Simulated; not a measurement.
The input, for the program:

```yaml
crystal:
  periodic: [false, false, false]
  atoms:
    - {symbol: C, position_ang: [0.000000, 0.000000, 0.000000]}
    - {symbol: P, position_ang: [0.000000, 0.000000, 1.549700]}
basis:
  gaussian: {orbitals: 6-31G}
magnetization: {spin_polarized: true, initial_magnetization: 3}
correlation: {method: ccsdtq, electrons: outside_noble_gas}
```

```sh
$ dft run in.yaml --threads 1 --pin off --events-out ev --progress --plain --max-ram 2393MiB
```

Log:

```
454 factors; integrals over basis functions are off by at most 4.4e-8 eV
mean field evaluation 1: about -10292.3387 eV, gradient 7.2e0 eV
mean field evaluation 2: about -10292.3448 eV, gradient 7.2e0 eV
mean field evaluation 4: about -10293.2632 eV, gradient 2.3e0 eV
mean field evaluation 8: about -10293.6246 eV, gradient 3.2e-1 eV
mean field evaluation 16: about -10293.6324 eV, gradient 3.9e-3 eV
mean field evaluation 32: about -10294.5381 eV, gradient 2.0e-6 eV
mean field evaluation 64: about -10294.5381 eV, gradient 1.5e-6 eV
mean field evaluation 96: about -10294.5381 eV, gradient 1.3e-6 eV
mean field evaluation 128: about -10293.6317 eV, gradient 1.8e-1 eV
mean field evaluation 160: about -10294.5307 eV, gradient 5.4e-2 eV
...
mean field -10294.53811104 eV, -378.3172976921 hartree, gradient 1.8e-6 eV, S^2 4.108343; 11 other end points of the search recorded, 0 dependent functions left out
determinant -10294.53811104 eV, -378.3172976921 hartree, with singles and doubles -10297.32622233 eV, -378.4197588922 hartree
determinant -10293.63241033 eV, -378.2840138050 hartree, with singles and doubles -10296.35073978 eV, -378.3839105696 hartree
determinant -10292.67943215 eV, -378.2489925028 hartree, with singles and doubles -10295.06184518 eV, -378.3365445668 hartree
6 core orbitals not correlated: weight in the atoms' cores, before any rotation towards them, 1.000 or more for the frozen orbitals, at most 0.000 for the correlated occupied ones
reference -10294.53811104 eV, -378.3172976921 hartree; 6, 3 occupied and 10, 13 virtual orbitals, 454 factors
second order -1.82607393 eV of doubles, -0.00000000 eV of singles
...
cycle  18  -3.33633227 eV  change    7.1e-5 eV  update   5.9e-5
cycle  19  -3.33635589 eV  change   -2.4e-5 eV  update   3.5e-5
cycle  20  -3.33637166 eV  change   -1.6e-5 eV  update   1.8e-5
cycle  21  -3.33637088 eV  change    7.9e-7 eV  update   8.0e-6
cycle  22  -3.33637171 eV  change   -8.3e-7 eV  update   4.6e-6
cycle  23  -3.33637075 eV  change    9.5e-7 eV  update   2.8e-6
cycle  24  -3.33636961 eV  change    1.1e-6 eV  update   1.6e-6
cycle  25  -3.33636925 eV  change    3.6e-7 eV  update   8.4e-7
cycle  26  -3.33636957 eV  change   -3.2e-7 eV  update   4.8e-7
cycle  27  -3.33636964 eV  change   -7.2e-8 eV  update   3.7e-7
WARN: these amplitudes may be one of several solutions (largest doubles amplitude 1.00, level shift 0.00 eV)
Total energy: -10297.87448068 eV, -378.4399070148 hartree
```

The determinant's ⟨S²⟩ is 4.11 against 3.75 for a pure state. The T1 diagnostic is 0.071.

For the same geometry and basis full CI lies 0.3 meV lower. By full CI's occupations no single determinant describes the state well. The program flagged this run's energy as in doubt. The determinant fills πx and πy unequally, so it is a mixture of Σ and Δ.

Ran on 1 thread of AMD EPYC 7B13, shared host: 38 s wall, 0.3 GiB peak host memory.
